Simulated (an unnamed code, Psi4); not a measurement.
Molecule: SiN3H6Cl, net charge 0, singlet state. SMILES: Cl[Si](N)(N)N
Structure (B3LYP-D3(BJ)/def2-TZVP (unnamed code) minimum search):
```xyz
11

N     -0.9994    -1.1121    -1.0915
Si     0.0764    -0.0184    -0.3508
N     -0.1028     1.5337    -1.0298
N      1.6812    -0.5599    -0.5356
Cl    -0.3703     0.0886     1.7002
H     -1.9472    -1.2293    -0.7727
H     -0.6320    -1.9476    -1.5160
H     -0.7972     1.6777    -1.7443
H      0.0884     2.3723    -0.5066
H      2.1056    -1.2047     0.1108
H      2.3560     0.0515    -0.9648
```
Charge 0, spin multiplicity 1.

wB97X-D/6-31G* beside other levels, property by property. Terms: each state is the SCF solution reached for its charge and spin; atomisation electronic, to ground-state atoms; no dispersion term unless named; spin-orbit terms left out; six Cartesian d functions in 6-31G* and its kin unless marked 5d; valence correlation only; non-relativistic; UHF or UKS for open shells. CBS(X,Y): correlation extrapolated as X^-3; Hartree-Fock from the larger set. The bracket is a focal-point correction in the basis named. Ab initio and DFT rows: single points at B3LYP-D3(BJ) geometries (unnamed code), with unscaled harmonic terms from B3LYP/6-31G* (unnamed code) at its own minima, enthalpies of formation by atomisation with measured atoms. Levels can end on unlike triplets.

Coupled cluster (unnamed code) is a level with limits of its own, used here on species with T1 under 0.025 (0.045 for open shells) and stable references: (a) RI-MP2/CBS(aug-cc-pV(T+d)Z,aug-cc-pV(Q+d)Z)+[CCSD(T)-MP2]/aug-cc-pV(T+d)Z; (b) CCSD(T)/CBS(aug-cc-pV(T+d)Z,aug-cc-pV(Q+d)Z); (c) CCSD(T)/CBS(cc-pV(T+d)Z,cc-pV(Q+d)Z).

| property | wB97X-D/6-31G* (Psi4) | PBE/6-31G* (unnamed code) | B3LYP/6-31G* (unnamed code) | PBE0/def2-TZVPD (unnamed code) | to compare with |
|---|---|---|---|---|---|
| enthalpy of formation at 298 K (kcal/mol) | -78.3 | -91.1 | -71.2 | -99.0 | -111.8 coupled cluster (b) |
| proton affinity at N (heteroatom site), enthalpy at 298 K, to N[Si](N)([NH3+])Cl (kcal/mol) | 221.3 | 220.2 | 219.9 | 217.0 | 215.8 coupled cluster (c) |
| Cl-Si bond dissociation enthalpy at 298 K, to N[Si](N)N + Cl atom (kcal/mol) | 117.0 | 113.3 | 110.6 | 115.2 | 121.0 coupled cluster (b) |
| N-Si bond dissociation enthalpy at 298 K, to [NH2] (NH2) + N[Si](N)Cl (kcal/mol) | 107.9 | 102.6 | 101.1 | 104.7 | 112.2 coupled cluster (b) |
| atomisation energy (kcal/mol) | 906.4 | 919.2 | 899.3 | 927.1 | 939.9 coupled cluster (b) |
| vertical triplet-singlet gap, E(triplet) - E(singlet) (eV) | 8.10 | 6.45 | 7.01 | 6.17 | 6.41 coupled cluster (a) |

As the rows show:
- enthalpy of formation at 298 K: wB97X-D/6-31G* lies 33.5 kcal/mol above coupled cluster.
- proton affinity at N (heteroatom site), enthalpy at 298 K, to N[Si](N)([NH3+])Cl: wB97X-D/6-31G* lies 5.5 kcal/mol above coupled cluster.
- Cl-Si bond dissociation enthalpy at 298 K, to N[Si](N)N + Cl atom: wB97X-D/6-31G* lies 4.0 kcal/mol below coupled cluster.
- N-Si bond dissociation enthalpy at 298 K, to [NH2] (NH2) + N[Si](N)Cl: wB97X-D/6-31G* lies 4.3 kcal/mol below coupled cluster.
- atomisation energy: wB97X-D/6-31G* lies 33.5 kcal/mol below coupled cluster.
- vertical triplet-singlet gap, E(triplet) - E(singlet): wB97X-D/6-31G* lies 1.69 eV above coupled cluster. B3LYP in the same basis gives 7.01 eV, so the wB97X-D run has probably ended on a higher triplet, and this difference is no measure of the functional.

The properties are those with a value to compare with, at most eight drawn at random. No case is left out for the size of its miss. Left out are saddle points of the reference geometry, anions that the best level run finds unbound, excited spin states, species near biochemistry, 298 K rows of species without real B3LYP wavenumbers, cases with under five habitual levels, runs that failed or that the program found above a lower state of the same kind, table entries that another table contradicts, and a share of species set aside by lot.
